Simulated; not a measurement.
**Molecular dynamics of C₃H₄FN**

input.yaml

```yaml
crystal:
  periodic: [false, false, false]
  atoms:
    - { symbol: C, position_ang: [-0.351583, 1.416792, -1.202107] }
    - { symbol: C, position_ang: [0.132658, 0.542562, -0.342543] }
    - { symbol: C, position_ang: [0.606823, -0.408528, 0.445154] }
    - { symbol: "N", position_ang: [-0.044406, -1.573876, 0.883676] }
    - { symbol: F, position_ang: [1.897504, -0.370311, 0.898689] }
    - { symbol: H, position_ang: [-0.770587, 2.383778, -0.884421] }
    - { symbol: H, position_ang: [-0.357518, 1.232766, -2.287964] }
    - { symbol: H, position_ang: [-0.008003, -1.67257, 1.904924] }
    - { symbol: H, position_ang: [-1.016488, -1.596813, 0.567491] }
basis:
  gaussian: { orbitals: "6-31G*" }
hamiltonian:
  xc: revpbe
  dispersion: d4
md:
  timestep: 4.0
  n_steps: 100
  ensemble: nvt_langevin
  temperature: 1000.0
  initial_velocities: maxwell_boltzmann
  seed: 407530
  friction: 0.001
```

Launched with:

```bash
$ dft run input.yaml --threads 1 --pin off --max-ram 2048MiB --backend cpu --events-out ev --progress --plain --runs-dir out
```

It starts from a relaxed structure.

Output, in part (warnings, step lines):

```
md step     0: t =     0.00 fs  T =   888.9 K  F+E_penalty+E_count = -7379.05480757 eV  E_kin = 1.034080 eV  (29 SCF iters)
[... lines left out ...]
Error: SIGTERM received: run cancelled behind 1378 evaluations of the mean field
```

The steps, from the saved trajectory:

| time (fs) | T (K) | potential energy less start (eV) |
| --- | --- | --- |
| 0.0 | 889 | 0.000 |
| 4.0 | 673 | 1.033 |
| 8.0 | 13481 | 5.976 |
| 12.0 | 66029 | 12.319 |
| 16.0 | 65553 | 11.591 |
| 20.0 | 69103 | 13.915 |
| 24.0 | 84870 | 15.582 |
| 28.0 | 83968 | 15.653 |
| 32.0 | 83598 | 15.511 |
| 36.0 | 82689 | 15.782 |
| 40.0 | 81888 | 16.182 |
| 44.0 | 81522 | 17.633 |
| 48.0 | 80909 | 17.046 |
| 52.0 | 191892 | 27.647 |
| 56.0 | 873359 | 80.839 |

The run was cut off at its time limit. The temperature shot up to 870000 K, far beyond the bath's, so the integration failed: the time step of 4 fs is too long for the fastest motions that this run met, and the later frames carry no physical meaning.

Parted: C1–H6 1.10 → 14.13 Å, C1–H7 1.10 → 25.41 Å, N4–H8 1.03 → 36.08 Å, N4–H9 1.02 → 45.90 Å. It ends as C3FN + H + H + H + H. Pairs count as bonded within 1.25 times the sum of covalent radii (0.12 Å more for H–H).

Last frame:

```xyz
9
Properties=species:S:1:pos:R:3
C -0.361 0.146 0.626
C 0.180 0.258 0.272
C 1.294 -0.738 -0.134
N 1.224 -1.910 -0.545
F 2.352 -0.210 0.598
H -1.689 13.975 3.193
H 9.991 -4.871 -22.029
H -1.296 2.823 35.137
H -41.366 11.811 -10.753
```

The run took 9.6 min on 1 CPU thread of a shared host.
